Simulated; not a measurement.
# BFH2N: rigid scan of one bond length in Python

How does the energy of BFH2N change as one bond is stretched? The task is a rigid scan of one bond length, for BFH2N.

Program: an electronic-structure code through its Python package. Level of theory: r2SCAN0/def2-SVP. These are calculated values, not measurements.

## (1) Starting point

Bond lengths: N1–B2 1.454 Å, B2–F3 1.417 Å, N1–H4 1.047 Å, N1–H5 1.051 Å. Angles: N1–B2–F3 119.1°, B2–N1–H4 107.8°, B2–N1–H5 110.8°, H4–N1–H5 100.8°.

The script reads bfh2n.xyz:

```xyz
5

N    -0.53440    0.29030   -0.06990
B     0.37640   -0.84150   -0.01670
F     1.17110   -1.03270    1.14070
H    -0.96040    0.31290   -1.02640
H    -0.00270    1.19740   -0.06910
```

## (2) The code

scan_bfh2n.py reads:

```python
'''Stretching a bond of BFH2N, the rest held rigid.'''

import dft
import matplotlib.pyplot as plt
import numpy as np

SETTINGS = {
    'basis': 'def2-SVP',
    'functional': 'R2SCAN0',
}


def main() -> None:
    molecule = dft.Crystal.molecule_from_extxyz('bfh2n.xyz')

    symbols = [site.symbol for site in molecule.cartesian_sites]
    start = np.array([site.position_ang for site in molecule.cartesian_sites])
    axis = (start[3] - start[0]) / np.linalg.norm(start[3] - start[0])
    moving = [3]
    lengths, energies = [0.922, 0.964, 1.005, 1.047, 1.089, 1.131, 1.173, 1.236], []
    for length in lengths:
        xyz = start.copy()
        xyz[moving] += (length - np.linalg.norm(start[3] - start[0])) * axis
        point = dft.Crystal.molecule()
        for symbol, place in zip(symbols, xyz):
            point = point.atom(symbol, place.tolist())
        job = (
            point.calculation()
            .basis(gaussian=SETTINGS['basis'])
            .functional(SETTINGS['functional'])
            .spin('collinear', total=1)
        )
        report = job.run(threads=1, backend='cpu').report
        energies.append(report['free_energy_ev'])
        print(f'r = {length:6.3f} A  E = {energies[-1]:.5f} eV  <S^2> = {abs(report["mean_field"]["state"]["spin_squared"]):.3f}')

    # quartic fit about the minimum
    fit = np.polynomial.Polynomial.fit(lengths, np.array(energies) - min(energies), 4).convert()
    roots = [r.real for r in fit.deriv().roots() if abs(r.imag) < 1e-9 and fit.deriv(2)(r.real) > 0]
    r_e = min(roots, key=lambda r: abs(r - lengths[int(np.argmin(energies))]))
    print(f'minimum of the fit at {r_e:.4f} A, force constant {fit.deriv(2)(r_e):.2f} eV/A^2')
    plt.figure(figsize=(4.5, 3))
    plt.plot(lengths, np.array(energies) - min(energies), 'o-')
    plt.xlabel('bond length (A)')
    plt.ylabel('E - E(min) (eV)')
    plt.tight_layout()
    plt.savefig('scan.png', dpi=100)


if __name__ == '__main__':
    main()
```

## (3) The calls as engine input

The engine receives this input (first run):

```yaml
crystal:
  periodic: [false, false, false]
  atoms:
    - { symbol: "N", position_ang: [-0.5344, 0.2903, -0.0699] }
    - { symbol: B, position_ang: [0.3764, -0.8415, -0.0167] }
    - { symbol: F, position_ang: [1.1711, -1.0327, 1.1407] }
    - { symbol: H, position_ang: [-0.9094258095583181, 0.31019573543666196, -0.9119473869542988] }
    - { symbol: H, position_ang: [-0.0027, 1.1974, -0.0691] }
basis:
  gaussian:
    orbitals: def2-SVP
hamiltonian:
  xc: r2scan0
magnetization:
  spin_polarized: true
  initial_magnetization: 1.0
```

## (4) Running it

Started as:

```
$ python scan_bfh2n.py
```

The program printed:

```text
r =  0.922 A  E = -4908.73037 eV  <S^2> = 0.753
r =  0.964 A  E = -4908.91317 eV  <S^2> = 0.753
r =  1.005 A  E = -4908.98316 eV  <S^2> = 0.753
r =  1.047 A  E = -4908.96919 eV  <S^2> = 0.753
r =  1.089 A  E = -4908.88873 eV  <S^2> = 0.753
r =  1.131 A  E = -4908.75786 eV  <S^2> = 0.753
r =  1.173 A  E = -4908.58922 eV  <S^2> = 0.753
r =  1.236 A  E = -4908.28666 eV  <S^2> = 0.753
minimum of the fit at 1.0181 A, force constant 45.54 eV/A^2
```

It took 24 s on 1 thread of Arm Neoverse V1, shared host; peak memory 0.24 GiB.

## (5) Inputs of later runs

The engine's inputs for some of the other runs:

Run 2, against run 1:

```diff
@@ -7 +7 @@
-    - { symbol: H, position_ang: [-0.9094258095583181, 0.31019573543666196, -0.9119473869542988] }
+    - { symbol: H, position_ang: [-0.9265094147659638, 0.3111020487645793, -0.9503052939522169] }
```

Run 3, against run 1:

```diff
@@ -7 +7 @@
-    - { symbol: H, position_ang: [-0.9094258095583181, 0.31019573543666196, -0.9119473869542988] }
+    - { symbol: H, position_ang: [-0.9431862674686656, 0.31198678320373674, -0.9877499174501845] }
```

Run 4, against run 1:

```diff
@@ -7 +7 @@
-    - { symbol: H, position_ang: [-0.9094258095583181, 0.31019573543666196, -0.9119473869542988] }
+    - { symbol: H, position_ang: [-0.9602698726763114, 0.3128930965316541, -1.0261078244481028] }
```

## (6) What each run gave

The 8 runs, in the order started:

```csv
run,distance (Å),energy from run 3 (eV),<S²>,SCF cycles,CPU time (s)
1,0.92,0.2528,0.75,21,2.9
2,0.96,0.0700,0.75,21,2.9
3,1.00,0.0000,0.75,21,2.9
4,1.05,0.0140,0.75,21,2.9
5,1.09,0.0944,0.75,21,2.7
6,1.13,0.2253,0.75,21,2.8
7,1.17,0.3939,0.75,21,2.9
8,1.24,0.6965,0.75,21,3
```

## (7) Summary of results

| quantity | value |
| --- | --- |
| bond length at the fit's minimum | 1.0181 Å |
| runs compared | 8 |
| range of energy | 0.697 eV |
| lowest point, distance (Å) | 1.00 |

In words: The curve has its lowest point inside the range, at 1.00. The ends stand 0.253 and 0.697 eV above it. The distance scanned is the script's pair 0, 3. Notes:
- The rest of the molecule is held rigid at a force-field or estimated start geometry, and the basis set is modest; single-reference methods fail as a bond breaks.
- The species is open-shell (spin multiplicity 2).
